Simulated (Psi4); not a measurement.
# TPSS/cc-pVTZ (sweep point 5) run of P2H4 (diphosphine)

What is the vertical ionisation energy of P2H4 (diphosphine) at TPSS/cc-pVTZ (sweep point 5)? The job is set up through a Python script.

Program for the calculation: Psi4 1.11.

4 further runs of the same task are left out: 4 set aside as unsound or not needed.

## Step 1: The system as given

P2H4 has 6 atoms, charge 0, and is taken as a singlet. As SMILES, `PP`. The shape is that of a PBE0-D4/def2-TZVP optimisation. This is one conformer, not always the lowest.

Bond lengths: P1–P2 2.227 Å, P1–H3 1.422 Å, P1–H4 1.422 Å, P2–H5 1.422 Å, P2–H6 1.422 Å. Angles: P1–P2–H5 93.6°, P1–P2–H6 93.6°, P2–P1–H3 93.6°, P2–P1–H4 93.6°, H5–P2–H6 92.0°, H3–P1–H4 92.0°.

## Step 2: The energy at TPSS/cc-pVTZ (sweep point 5)

File calc.py:

```python
import psi4

psi4.set_memory('1600 MB')
psi4.set_num_threads(1)
psi4.set_output_file('psi4.out', False)

geom = psi4.geometry("""
0 1
P      0.365100    -1.048800    -0.082300
P     -0.365200     1.049100     0.078100
H     -0.497000    -1.521600     0.945000
H     -0.572100    -1.392900    -1.094900
H      0.502800     1.524600    -0.942900
H      0.566400     1.389600     1.097000
symmetry c1
""")

psi4.set_options({
    'basis': 'cc-pVTZ',
    'puream': True,
    'scf_type': 'pk',
    'dft_radial_points': 99,
    'dft_spherical_points': 590,
    'd_convergence': 1e-06,
    'e_convergence': 1e-06,
})

E = psi4.energy('tpss', molecule=geom)
print(f'total energy {E:.8f} hartree = {E * 27.211386:.5f} eV')
```

Command:

```
$ python calc.py
```

psi4.out:

```text
[...]
  Running in c1 symmetry.
[...]
  Nuclear repulsion =   88.619053933149516
[...]
  Multiplicity = 1
[...]
  Nalpha       = 17
  Nbeta        = 17
[...]
    Number of basis functions: 124
[...]
   @RKS iter   1:  -685.09048856103914   -2.14064e-01   3.55818e-03 DIIS/ADIIS
[...]
   @RKS iter   7:  -685.18134825362017   -1.32952e-07   4.78147e-07 DIIS
[...]
    Orbital Energies [Eh]
    ---------------------
    Doubly Occupied:
       1A    -76.622781     2A    -76.622775     3A     -6.377435
       4A     -6.377392     5A     -4.556291     6A     -4.556074
       7A     -4.556049     8A     -4.556045     9A     -4.551627
      10A     -4.551588    11A     -0.635596    12A     -0.542900
      13A     -0.380644    14A     -0.336396    15A     -0.314452
      16A     -0.297770    17A     -0.218326
[...]
  @RKS Final Energy:  -685.18134825362017
   => Energetics <=
    Nuclear Repulsion Energy =             88.6190539331495160
    One-Electron Energy =               -1122.8128194354601419
    Two-Electron Energy =                 396.9978142170410820
    DFT Exchange-Correlation Energy =     -47.9853969683505781
    Empirical Dispersion Energy =           0.0000000000000000
    VV10 Nonlocal Energy =                  0.0000000000000000
    Total Energy =                       -685.1813482536201718
[...]
 Multipole Moments:
 ------------------------------------------------------------------------------------
     Multipole            Electronic (a.u.)      Nuclear  (a.u.)        Total (a.u.)
 ------------------------------------------------------------------------------------
 L = 1.  Multiply by 2.5417464519 to convert [e a0] to [Debye]
 Dipole X            :         -0.0001975            0.0002725            0.0000750
 Dipole Y            :          0.0007653           -0.0008175           -0.0000521
 Dipole Z            :         -0.0102312            0.0114446            0.0012134
 Magnitude           :                                                    0.0012168
[...]
```

The script printed:

```text
total energy -685.18134825 hartree = -18644.73415 eV
```

Run time: 60 s. Hardware: 1 thread of Intel Xeon Platinum 8488C (Sapphire Rapids), shared host; peak memory 0.98 GiB.

## Step 3: The doublet cation

File job.py:

```python
import psi4

psi4.set_memory('1600 MB')
psi4.set_num_threads(1)
psi4.core.set_output_file('output.dat', False)

geom = psi4.geometry("""
1 2
P      0.365100    -1.048800    -0.082300
P     -0.365200     1.049100     0.078100
H     -0.497000    -1.521600     0.945000
H     -0.572100    -1.392900    -1.094900
H      0.502800     1.524600    -0.942900
H      0.566400     1.389600     1.097000
symmetry c1
""")

options = {'reference': 'uks', 'puream': True, 'scf_type': 'pk', 'dft_radial_points': 99, 'dft_spherical_points': 590, 'd_convergence': 1e-06, 'e_convergence': 1e-06, 'maxiter': 150}
psi4.set_options(options)

e = psi4.energy("tpss/cc-pVTZ", molecule=geom)
print('E =', round(e, 9))
```

Command:

```
$ python job.py
```

output.dat:

```text
[...]
  Running in c1 symmetry.
[...]
  Nuclear repulsion =   88.619053933149516
[...]
  Multiplicity = 2
[...]
  Nalpha       = 17
  Nbeta        = 16
[...]
    Number of basis functions: 124
[...]
   @UKS iter   1:  -684.81414593625504    6.22788e-02   2.61640e-03 DIIS/ADIIS
[...]
   @UKS iter   9:  -684.85279945650882   -5.64570e-08   4.24469e-07 DIIS
[...]
   @S^2 Observed:                7.603114100E-01
[...]
    Orbital Energies [Eh]
    ---------------------
    Alpha Occupied:
       1A    -76.897348     2A    -76.897344     3A     -6.649010
       4A     -6.648967     5A     -4.830717     6A     -4.830464
       7A     -4.825637     8A     -4.825613     9A     -4.824674
      10A     -4.824646    11A     -0.886462    12A     -0.793074
      13A     -0.615418    14A     -0.570277    15A     -0.558223
      16A     -0.556097    17A     -0.491675
    Alpha Virtual:
      18A     -0.274910    19A     -0.234450    20A     -0.225927
      21A     -0.210860    22A     -0.153383    23A     -0.066109
      24A     -0.062808    25A     -0.054771    26A     -0.046896
[...]
  @UKS Final Energy:  -684.85279945650882
   => Energetics <=
    Nuclear Repulsion Energy =             88.6190539331495160
    One-Electron Energy =               -1114.0010085573858305
    Two-Electron Energy =                 388.2213306132761090
    DFT Exchange-Correlation Energy =     -47.6921754455484574
    Empirical Dispersion Energy =           0.0000000000000000
    VV10 Nonlocal Energy =                  0.0000000000000000
    Total Energy =                       -684.8527994565088193
[...]
 Multipole Moments:
 ------------------------------------------------------------------------------------
     Multipole            Electronic (a.u.)      Nuclear  (a.u.)        Total (a.u.)
 ------------------------------------------------------------------------------------
 L = 1.  Multiply by 2.5417464519 to convert [e a0] to [Debye]
 Dipole X            :         -0.0002508            0.0002725            0.0000217
 Dipole Y            :          0.0007750           -0.0008175           -0.0000425
 Dipole Z            :         -0.0102808            0.0114446            0.0011637
 Magnitude           :                                                    0.0011647
[...]
```

Standard output:

```text
E = -684.852799457
```

Wall time 92 s (1 thread of Intel Xeon Platinum 8488C (Sapphire Rapids), shared host); peak memory 0.98 GiB.

## Step 4: What came out

Level: TPSS/cc-pVTZ (sweep point 5).

```
                                          quantity          value
                        singlet P2H4: total energy  -685.18135 Eh
                       singlet P2H4: dipole moment         0.00 D
                         singlet P2H4: HOMO energy       -5.94 eV
                         singlet P2H4: LUMO energy       -0.84 eV
                       singlet P2H4: HOMO–LUMO gap        5.10 eV
                      doublet cation: total energy  -684.85280 Eh
doublet cation: HOMO energy (highest over α and β)      -13.38 eV
 doublet cation: LUMO energy (lowest over α and β)      -11.89 eV
                              doublet cation: ⟨S²⟩          0.760
vertical ionisation energy (to the doublet cation)       8.940 eV
```

What this shows: The vertical ionisation energy comes to 8.94 eV (863 kJ/mol). The negative HOMO energy of the first species, 5.94 eV, lies 3.00 eV below that difference.
